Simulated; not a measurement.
CH₅N, SMILES CN, the interaction energy of a dimer with the counterpoise correction

Program: an electronic-structure code, Python API.

Notebook, run cell by cell (the value of a cell's last expression is shown):

```python
import dft as az
```

```python
FIRST = [
    ("C", (-0.4779, -0.1386, -0.2854)),
    ("N", (0.7967, 0.3901, 0.1683)),
    ("H", (-0.9762, -0.8034, 0.4348)),
    ("H", (-0.3141, -0.693, -1.2086)),
    ("H", (-1.1434, 0.6968, -0.4989)),
    ("H", (1.4421, -0.3686, 0.3632)),
    ("H", (0.6728, 0.9167, 1.0265)),
]
SECOND = [
    ("C", (-1.6731, 3.3803, -2.0242)),
    ("N", (-1.3756, 3.077, -0.635)),
    ("H", (-1.5987, 4.4464, -2.2824)),
    ("H", (-2.6856, 3.0434, -2.2431)),
    ("H", (-0.9811, 2.8249, -2.656)),
    ("H", (-2.0152, 3.5731, -0.0227)),
    ("H", (-0.4342, 3.3766, -0.4042)),
]
```

```python
def energy(atoms, ghosts=()):
    molecule = az.Crystal.molecule()
    for symbol, xyz in atoms:
        molecule = molecule.atom(symbol, xyz)
    calc = (
        molecule.calculation()
        .basis(gaussian="cc-pVDZ")
        .functional("pbe")
    )
    deck = calc.input()
    if ghosts:
        deck = deck.set(az.key.basis.gaussian.ghost_atoms, [{"symbol": s, "position_ang": list(xyz)} for s, xyz in ghosts])
    return az.Session.from_dict(deck).plan().execute().report["free_energy_ev"]

# ghost atoms carry the functions of the partner
both = energy(FIRST + SECOND)
alone = energy(FIRST) + energy(SECOND)
ghosted = energy(FIRST, SECOND) + energy(SECOND, FIRST)
print(f"dimer {both:.6f} eV")
print(f"interaction, uncorrected   {(both - alone):8.3f} eV")
print(f"interaction, counterpoise  {(both - ghosted):8.3f} eV")
print(f"basis-set superposition    {(alone - ghosted):8.3f} eV")
```

    dimer -5209.593311 eV
    interaction, uncorrected     -0.141 eV
    interaction, counterpoise    -0.024 eV
    basis-set superposition       0.117 eV

Uncorrected it is -0.141 eV, with the counterpoise correction -0.024 eV; the difference, 0.12 eV, is the superposition error.

Total energies depend on the basis set; only differences at equal settings carry meaning. The dimer is a generated trial pose of unrelaxed monomers, not a minimum, so the figure is no binding energy, and the basis set is small. This level lacks the dispersion part of the attraction (electrostatics and induction are there), which can decide the sign where the interaction is weak. Finished in 4.4 s on 1 thread of Intel(R) Xeon(R) 6975P-C (Granite Rapids), on a shared host, peak memory 0.2 GiB.

(Lines on the test bed's own set-up are left out of the output.)
